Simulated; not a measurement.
Nudged elastic band run: BClH6Si

Input file:

```yaml
crystal:
  periodic: [false, false, false]
  atoms:
    - { symbol: B, position_ang: [0.128193, 0.067315, 0.308298] }
    - { symbol: H, position_ang: [-0.441829, -0.767918, 0.989142] }
    - { symbol: Cl, position_ang: [1.497141, -0.458073, -0.768364] }
    - { symbol: H, position_ang: [-0.716694, 0.795394, -0.229054] }
    - { symbol: Si, position_ang: [0.445234, 2.207819, 0.809446] }
    - { symbol: H, position_ang: [1.567912, 2.643408, 1.717296] }
    - { symbol: H, position_ang: [0.757692, 2.680165, -0.573063] }
    - { symbol: H, position_ang: [-0.858992, 2.695699, 1.357897] }
    - { symbol: H, position_ang: [0.628942, 0.66019, 1.383303] }
basis:
  gaussian: { orbitals: def2-SVP }
hamiltonian:
  xc: pbe
  dispersion: d4
neb:
  order_check: false
  images: 9
  f_tol: 0.05
  max_iterations: 60
  final_atoms:
    - { symbol: B, position_ang: [0.29048653, 0.63500159, -0.45564874] }
    - { symbol: H, position_ang: [-0.5140733, -0.7015361, 2.02872785] }
    - { symbol: Cl, position_ang: [1.70921761, -0.24600067, -0.99730826] }
    - { symbol: H, position_ang: [-0.78472093, 0.14941551, -0.75028095] }
    - { symbol: Si, position_ang: [0.51343634, 2.39575489, 0.52121588] }
    - { symbol: H, position_ang: [1.72275286, 2.38744931, 1.41992176] }
    - { symbol: H, position_ang: [0.71994579, 3.47874404, -0.51222926] }
    - { symbol: H, position_ang: [-0.69964055, 2.76601853, 1.33357301] }
    - { symbol: H, position_ang: [0.05019466, -0.34084811, 2.40692971] }
  initial_path:
    images:
      - { positions_ang: [[0.128193, 0.067315, 0.308298], [-0.441829, -0.767918, 0.989142], [1.497141, -0.458073, -0.768364], [-0.716694, 0.795394, -0.229054], [0.445234, 2.207819, 0.809446], [1.567912, 2.643408, 1.717296], [0.757692, 2.680165, -0.573063], [-0.858992, 2.695699, 1.357897], [0.628942, 0.66019, 1.383303]] }
      - { positions_ang: [[0.0994877, 0.05467378, 0.246799], [-0.35821069, -0.61279366, 1.09946877], [1.51777641, -0.37113841, -0.79875764], [-0.78184389, 0.64010117, -0.30321265], [0.45486364, 2.18196582, 0.78920664], [1.5704902, 2.5165484, 1.70982933], [0.78807452, 2.72276108, -0.54439059], [-0.82316078, 2.6928404, 1.35314772], [0.54012188, 0.69904042, 1.44281041]] }
      - { positions_ang: [[0.07078241, 0.04203256, 0.1853], [-0.27459238, -0.45766932, 1.20979555], [1.53841182, -0.28420382, -0.82915128], [-0.84699377, 0.48480834, -0.3773713], [0.46449329, 2.15611264, 0.76896729], [1.57306841, 2.38968879, 1.70236266], [0.81845704, 2.76535716, -0.51571818], [-0.78732956, 2.6899818, 1.34839844], [0.45130175, 0.73789083, 1.50231782]] }
      - { positions_ang: [[0.04207711, 0.02939134, 0.123801], [-0.19097408, -0.30254497, 1.32012232], [1.55904723, -0.19726923, -0.85954491], [-0.91214366, 0.32951552, -0.45152995], [0.47412293, 2.13025946, 0.74872793], [1.57564661, 2.26282919, 1.69489598], [0.84883956, 2.80795325, -0.48704576], [-0.75149834, 2.6871232, 1.34364916], [0.36248163, 0.77674125, 1.56182523]] }
      - { positions_ang: [[0.01337182, 0.01675012, 0.062302], [-0.10735577, -0.14742063, 1.4304491], [1.57968264, -0.11033464, -0.88993855], [-0.97729355, 0.17422269, -0.5256886], [0.48375258, 2.10440629, 0.72848858], [1.57822482, 2.13596958, 1.68742931], [0.87922208, 2.85054933, -0.45837335], [-0.71566711, 2.68426461, 1.33889988], [0.2736615, 0.81559166, 1.62133264]] }
      - { positions_ang: [[-0.01533348, 0.00410889, 0.000803], [-0.02373746, 0.00770371, 1.54077587], [1.60031805, -0.02340005, -0.92033219], [-1.04244344, 0.01892986, -0.59984725], [0.49338222, 2.07855311, 0.70824922], [1.58080302, 2.00910998, 1.67996264], [0.9096046, 2.89314541, -0.42970094], [-0.67983589, 2.68140601, 1.3341506], [0.18484138, 0.85444208, 1.68084004]] }
      - { positions_ang: [[0.04583052, 0.13028743, -0.09048735], [-0.12180463, -0.13414425, 1.63836627], [1.62209796, -0.06792017, -0.9357274], [-0.99089894, 0.04502699, -0.62993399], [0.49739305, 2.14199346, 0.67084255], [1.60919299, 2.08477785, 1.62795446], [0.87167284, 3.01026514, -0.4462066], [-0.68379682, 2.69832851, 1.33403509], [0.15791203, 0.61538404, 1.82605798]] }
      - { positions_ang: [[0.10699453, 0.25646597, -0.18177769], [-0.2198718, -0.27599221, 1.73595666], [1.64387787, -0.1124403, -0.95112262], [-0.93935444, 0.07112412, -0.66002073], [0.50140387, 2.20543382, 0.63343588], [1.63758296, 2.16044571, 1.57594629], [0.83374108, 3.12738486, -0.46271227], [-0.68775776, 2.71525102, 1.33391957], [0.13098269, 0.37632601, 1.97127591]] }
      - { positions_ang: [[0.16815853, 0.38264451, -0.27306804], [-0.31793897, -0.41784017, 1.83354706], [1.66565778, -0.15696042, -0.96651783], [-0.88780993, 0.09722125, -0.69010747], [0.50541469, 2.26887418, 0.59602922], [1.66597292, 2.23611358, 1.52393811], [0.79580932, 3.24450459, -0.47921793], [-0.69171869, 2.73217352, 1.33380405], [0.10405334, 0.13726797, 2.11649384]] }
      - { positions_ang: [[0.22932253, 0.50882305, -0.36435839], [-0.41600613, -0.55968813, 1.93113746], [1.6874377, -0.20148054, -0.98191305], [-0.83626543, 0.12331838, -0.72019421], [0.50942552, 2.33231453, 0.55862255], [1.69436289, 2.31178145, 1.47192993], [0.75787756, 3.36162431, -0.49572359], [-0.69567962, 2.74909603, 1.33368853], [0.077124, -0.10179007, 2.26171178]] }
      - { positions_ang: [[0.29048653, 0.63500159, -0.45564874], [-0.5140733, -0.7015361, 2.02872785], [1.70921761, -0.24600067, -0.99730826], [-0.78472093, 0.14941551, -0.75028095], [0.51343634, 2.39575489, 0.52121588], [1.72275286, 2.38744931, 1.41992176], [0.71994579, 3.47874404, -0.51222926], [-0.69964055, 2.76601853, 1.33357301], [0.05019466, -0.34084811, 2.40692971]] }
```

Launched with:

```bash
$ dft run input.yaml --threads 1 --pin off --max-ram 2048MiB --backend cpu --events-out ev --progress --plain --runs-dir out
```

Output, in part (warnings, iteration lines, the closing report on the highest movable image, with atoms numbered from 0):

```
NEB end point (image 0): max|allowed force component| = 2.715e-2 eV/Å (the criterion of neb.relax_end_points is 1.000e-2)
NEB end point (image 10): max|allowed force component| = 2.890e-3 eV/Å (the criterion of neb.relax_end_points is 1.000e-2)
NEB iter   1: max|band force component| = 3.642e0 eV/Å  barrier→ = 3.7221 eV  barrier← = 3.2232 eV  Δτ_max = 0.1950 Å  (265 SCF iters)
NEB iter   2: max|band force component| = 2.470e0 eV/Å  barrier→ = 1.9420 eV  barrier← = 1.4431 eV  Δτ_max = 0.2000 Å  (266 SCF iters)
NEB iter   3: max|band force component| = 1.439e0 eV/Å  barrier→ = 1.0089 eV  barrier← = 0.5100 eV  Δτ_max = 0.1979 Å  (247 SCF iters)
NEB iter   4: max|band force component| = 8.344e-1 eV/Å  barrier→ = 0.6983 eV  barrier← = 0.1994 eV  Δτ_max = 0.1970 Å  (241 SCF iters)
NEB iter   5: max|band force component| = 4.715e-1 eV/Å  barrier→ = 0.6224 eV  barrier← = 0.1235 eV  CI = image 5  Δτ_max = 0.1994 Å  (235 SCF iters)
NEB iter   6: max|band force component| = 8.661e-1 eV/Å  barrier→ = 0.6114 eV  barrier← = 0.1125 eV  CI = image 7  Δτ_max = 0.1005 Å  (232 SCF iters)
NEB iter   7: max|band force component| = 5.398e-1 eV/Å  barrier→ = 0.5846 eV  barrier← = 0.0857 eV  CI = image 7  Δτ_max = 0.0995 Å  (239 SCF iters)
NEB iter   8: max|band force component| = 2.421e-1 eV/Å  barrier→ = 0.5783 eV  barrier← = 0.0794 eV  CI = image 7  Δτ_max = 0.0749 Å  (240 SCF iters)
NEB iter   9: max|band force component| = 2.130e-1 eV/Å  barrier→ = 0.5787 eV  barrier← = 0.0798 eV  CI = image 7  Δτ_max = 0.0964 Å  (239 SCF iters)
NEB iter  10: max|band force component| = 2.008e-1 eV/Å  barrier→ = 0.5766 eV  barrier← = 0.0777 eV  CI = image 7  Δτ_max = 0.2000 Å  (240 SCF iters)
NEB iter  11: max|band force component| = 4.187e-1 eV/Å  barrier→ = 0.5765 eV  barrier← = 0.0775 eV  CI = image 7  Δτ_max = 0.1000 Å  (244 SCF iters)
NEB iter  12: max|band force component| = 7.590e-2 eV/Å  barrier→ = 0.5764 eV  barrier← = 0.0775 eV  CI = image 7  Δτ_max = 0.1883 Å  (232 SCF iters)
NEB iter  13: max|band force component| = 1.379e-1 eV/Å  barrier→ = 0.5763 eV  barrier← = 0.0774 eV  CI = image 7  Δτ_max = 0.0940 Å  (196 SCF iters)
NEB iter  14: max|band force component| = 5.912e-2 eV/Å  barrier→ = 0.5763 eV  barrier← = 0.0774 eV  CI = image 7  Δτ_max = 0.0173 Å  (198 SCF iters)
NEB iter  15: max|band force component| = 1.513e-2 eV/Å  barrier→ = 0.5763 eV  barrier← = 0.0774 eV  CI = image 7  Δτ_max = 0.0000 Å  (413 SCF iters)
Total energy: -21155.93843323 eV, -777.4663974111 hartree
Atom 0 at     0.238347     0.468733    -0.038223 Å, force    -0.002551    -0.001386     0.007423 eV/Å
Atom 1 at    -0.400855    -0.551749     1.384926 Å, force    -0.001687     0.000550     0.000953 eV/Å
Atom 2 at     1.641971    -0.437936    -0.650690 Å, force     0.006302    -0.002193    -0.006944 eV/Å
Atom 3 at    -0.860174     0.111259    -0.426513 Å, force    -0.000990     0.002582    -0.004152 eV/Å
Atom 4 at     0.514243     2.367651     0.635124 Å, force    -0.001438    -0.000778     0.001674 eV/Å
Atom 5 at     1.755044     2.509522     1.478670 Å, force    -0.000028     0.000721    -0.000463 eV/Å
Atom 6 at     0.669431     3.259311    -0.571200 Å, force    -0.000106    -0.000382    -0.000766 eV/Å
Atom 7 at    -0.661412     2.868381     1.436643 Å, force     0.000401     0.000193    -0.000767 eV/Å
Atom 8 at     0.111004    -0.071173     1.746165 Å, force     0.000098     0.000693     0.003042 eV/Å
Dipole moment:    -0.156340    -0.142278     0.216037 e Å
```

The forces met the threshold. A vibrational analysis at the climbing image gives one clearly imaginary mode, 365i cm⁻¹: a first-order saddle point. The orbitals stay closed-shell, which can raise the energy where a bond breaks towards radicals; this wasn't checked here.

Final band (atoms are numbered from 1 in the order of the input):

| image | path coordinate (Å) | energy (eV) | B1–H2 (Å) | H2–H9 (Å) |
| --- | --- | --- | --- | --- |
| 0 | 0.00 | 0.00 | 1.22 | 1.83 |
| 1 | 0.30 | 0.01 | 1.22 | 1.80 |
| 2 | 0.60 | 0.05 | 1.22 | 1.69 |
| 3 | 0.91 | 0.24 | 1.24 | 1.42 |
| 4 | 1.21 | 0.43 | 1.29 | 1.13 |
| 5 | 1.51 | 0.44 | 1.37 | 0.92 |
| 6 | 1.81 | 0.52 | 1.56 | 0.83 |
| 7 | 2.12 | 0.58 | 1.86 | 0.79 |
| 8 | 2.54 | 0.54 | 2.24 | 0.77 |
| 9 | 2.97 | 0.51 | 2.59 | 0.77 |
| 10 | 3.39 | 0.50 | 2.93 | 0.77 |

Run time: 5 min on 1 thread of Arm Neoverse V1 (shared host), peak memory 0.14 GiB.
